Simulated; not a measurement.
## Molecular dynamics of AlClH$_{3}$N

The input (input.yaml):

```yaml
crystal:
  periodic: [false, false, false]
  atoms:
    - { symbol: Al, position_ang: [0.2196, 0.5048, 0.577] }
    - { symbol: H, position_ang: [1.2496, -0.6397, -0.7018] }
    - { symbol: "N", position_ang: [-0.9151, -0.3324, -0.3915] }
    - { symbol: H, position_ang: [0.2802, -0.7485, -0.8452] }
    - { symbol: Cl, position_ang: [1.0505, 1.7225, 1.9709] }
    - { symbol: H, position_ang: [-1.8849, -0.5066, -0.6094] }
magnetization:
  spin_polarized: true
basis:
  gaussian: { orbitals: def2-SVP }
hamiltonian:
  xc: revpbe
  dispersion: d4
md:
  timestep: 0.5
  n_steps: 150
  ensemble: nve
  temperature: 1000.0
  initial_velocities: maxwell_boltzmann
  seed: 641642
```

Command:

```bash
$ dft run input.yaml --threads 1 --pin off --max-ram 2048MiB --backend cpu --events-out ev --progress --plain --runs-dir out
```

It starts from a rough guess of a transition structure, not a stationary point.

Output, in part (step lines, the closing report, with atoms numbered from 0):

```
md step     0: t =     0.00 fs  T =  1000.0 K  F+E_penalty+E_count = -20647.06304019 eV  E_kin = 0.517040 eV  conserved = -20646.54600019 eV  (30 SCF iters)
[... lines left out ...]
Total energy: -20648.44841222 eV, -758.8164831280 hartree
Atom 0 at     0.715070     0.207217     0.295469 Å, force    -0.736744     0.203705     0.444038 eV/Å
Atom 1 at     2.213872    -0.182578    -0.108888 Å, force    -0.374046    -0.250916    -0.243738 eV/Å
Atom 2 at    -1.120060     0.090745     0.052745 Å, force     0.082855    -1.734490    -1.312492 eV/Å
Atom 3 at    -2.059344    -0.467738    -0.404337 Å, force     3.493844     2.613510     2.010499 eV/Å
Atom 4 at     0.769991     1.720093     1.943365 Å, force     0.024668    -0.549928    -0.716005 eV/Å
Atom 5 at    -1.058862     0.925712     0.687903 Å, force    -2.490578    -0.281881    -0.182303 eV/Å
Dipole moment:    -0.252128    -0.368750    -0.392494 e Å
```

The steps, from the saved trajectory:

```json
{"time (fs)": "0.0", "T (K)": "1000", "potential energy less start (eV)": "0.000", "conserved less start (meV/atom)": "0.00"}
{"time (fs)": "2.5", "T (K)": "1028", "potential energy less start (eV)": "-0.015", "conserved less start (meV/atom)": "-0.06"}
{"time (fs)": "5.0", "T (K)": "1460", "potential energy less start (eV)": "-0.237", "conserved less start (meV/atom)": "0.10"}
{"time (fs)": "7.5", "T (K)": "2481", "potential energy less start (eV)": "-0.773", "conserved less start (meV/atom)": "-1.18"}
{"time (fs)": "10.0", "T (K)": "2737", "potential energy less start (eV)": "-0.899", "conserved less start (meV/atom)": "-0.08"}
{"time (fs)": "12.5", "T (K)": "3381", "potential energy less start (eV)": "-1.235", "conserved less start (meV/atom)": "-0.65"}
{"time (fs)": "15.0", "T (K)": "2374", "potential energy less start (eV)": "-0.711", "conserved less start (meV/atom)": "-0.01"}
{"time (fs)": "17.5", "T (K)": "2366", "potential energy less start (eV)": "-0.715", "conserved less start (meV/atom)": "-1.37"}
{"time (fs)": "20.0", "T (K)": "1276", "potential energy less start (eV)": "-0.139", "conserved less start (meV/atom)": "0.69"}
{"time (fs)": "22.5", "T (K)": "2176", "potential energy less start (eV)": "-0.612", "conserved less start (meV/atom)": "-0.62"}
{"time (fs)": "25.0", "T (K)": "1914", "potential energy less start (eV)": "-0.471", "conserved less start (meV/atom)": "0.17"}
{"time (fs)": "27.5", "T (K)": "3249", "potential energy less start (eV)": "-1.172", "conserved less start (meV/atom)": "-1.58"}
{"time (fs)": "30.0", "T (K)": "2755", "potential energy less start (eV)": "-0.904", "conserved less start (meV/atom)": "0.68"}
{"time (fs)": "32.5", "T (K)": "3709", "potential energy less start (eV)": "-1.405", "conserved less start (meV/atom)": "-0.66"}
{"time (fs)": "35.0", "T (K)": "3070", "potential energy less start (eV)": "-1.070", "conserved less start (meV/atom)": "0.12"}
{"time (fs)": "37.5", "T (K)": "3749", "potential energy less start (eV)": "-1.430", "conserved less start (meV/atom)": "-1.50"}
{"time (fs)": "40.0", "T (K)": "2370", "potential energy less start (eV)": "-0.702", "conserved less start (meV/atom)": "1.02"}
{"time (fs)": "42.5", "T (K)": "3048", "potential energy less start (eV)": "-1.062", "conserved less start (meV/atom)": "-0.63"}
{"time (fs)": "45.0", "T (K)": "2720", "potential energy less start (eV)": "-0.888", "conserved less start (meV/atom)": "0.23"}
{"time (fs)": "47.5", "T (K)": "4083", "potential energy less start (eV)": "-1.602", "conserved less start (meV/atom)": "-1.25"}
{"time (fs)": "50.0", "T (K)": "3283", "potential energy less start (eV)": "-1.173", "conserved less start (meV/atom)": "1.15"}
{"time (fs)": "52.5", "T (K)": "4078", "potential energy less start (eV)": "-1.597", "conserved less start (meV/atom)": "-0.87"}
{"time (fs)": "55.0", "T (K)": "3379", "potential energy less start (eV)": "-1.229", "conserved less start (meV/atom)": "0.20"}
{"time (fs)": "57.5", "T (K)": "4396", "potential energy less start (eV)": "-1.759", "conserved less start (meV/atom)": "-0.60"}
{"time (fs)": "60.0", "T (K)": "4370", "potential energy less start (eV)": "-1.741", "conserved less start (meV/atom)": "0.27"}
{"time (fs)": "62.5", "T (K)": "4350", "potential energy less start (eV)": "-1.737", "conserved less start (meV/atom)": "-0.83"}
{"time (fs)": "65.0", "T (K)": "3635", "potential energy less start (eV)": "-1.361", "conserved less start (meV/atom)": "0.20"}
{"time (fs)": "67.5", "T (K)": "4683", "potential energy less start (eV)": "-1.908", "conserved less start (meV/atom)": "-0.68"}
{"time (fs)": "70.0", "T (K)": "4385", "potential energy less start (eV)": "-1.747", "conserved less start (meV/atom)": "0.60"}
{"time (fs)": "72.5", "T (K)": "4839", "potential energy less start (eV)": "-1.993", "conserved less start (meV/atom)": "-1.33"}
{"time (fs)": "75.0", "T (K)": "3683", "potential energy less start (eV)": "-1.385", "conserved less start (meV/atom)": "0.34"}
```

All steps were run. The conserved energy stayed within 2 meV per atom of its start (net change 0.34 meV per atom), so the integration is sound. The system heated up, since it started high on the potential surface and ran downhill. A run of 0.075 ps of so small a system gives no equilibrium averages. The orbitals stay closed-shell, which can raise the energy where a bond breaks towards radicals; this wasn't checked here.

The step under study would form H2–H4 and break Al1–H2, N3–H4. These pairs go: H2–H4 0.99 → 4.29 Å, Al1–H2 2.00 → 1.60 Å, N3–H4 1.34 → 1.18 Å. In the last frame they stand as before the step (other bonds may differ from the relaxed reactants and products). Also parted: Al1–H4 1.90 → 2.94 Å. It ends as one piece, AlClH3N. Pairs count as bonded within 1.25 times the sum of covalent radii (0.12 Å more for H–H).

Last frame:

```xyz
6
Properties=species:S:1:pos:R:3
Al 0.715 0.207 0.295
H 2.214 -0.183 -0.109
N -1.120 0.091 0.053
H -2.059 -0.468 -0.404
Cl 0.770 1.720 1.943
H -1.059 0.926 0.688
```

Time of the run: 3.7 min on 1 thread of Intel(R) Xeon(R) Platinum 8488C (Sapphire Rapids), with other jobs on the host, peak memory 0.14 GiB.
